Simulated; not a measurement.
A run for the program: R-revPBE/def2-TZVPPD on C2H2 (SMILES C#C). Files ending in .json are basis or fitting sets from the Basis Set Exchange.

Input:
```yaml
crystal:
  periodic: [false, false, false]
  atoms:
    - {symbol: C, position_ang: [0.05906047, 0.53007955, -0.26258428]}
    - {symbol: C, position_ang: [-0.10872583, -0.65430356, -0.22625497]}
    - {symbol: H, position_ang: [0.20757844, 1.58185548, -0.29305975]}
    - {symbol: H, position_ang: [-0.25793945, -1.70579050, -0.19013351]}
basis:
  gaussian:
    orbitals: def2-TZVPPD.json
hamiltonian:
  xc: {name: revPBE}
scf: {lower_state_search: off}
```

The head of its log:

```
WARN dft: RAYON_NUM_THREADS=1 ignored (pool sized by the plan → 1); use --threads N
Functional definition: revPBE
these checks for a lower state are left out or cut short: stability, starts, cluster_reference, orbital_swaps, neighbouring_geometries, increment
integrals: 0.01 GiB planned
466 factors; their error is unknown
mean field: 0.21 GiB planned
mean field evaluation 1: about -2098.5596 eV, gradient 4.9e1 eV
mean field evaluation 2: about -2092.6164 eV, gradient 6.6e1 eV
```

**Question.** What total energy does the run end on?

**Answer.** -77.3400 hartree.
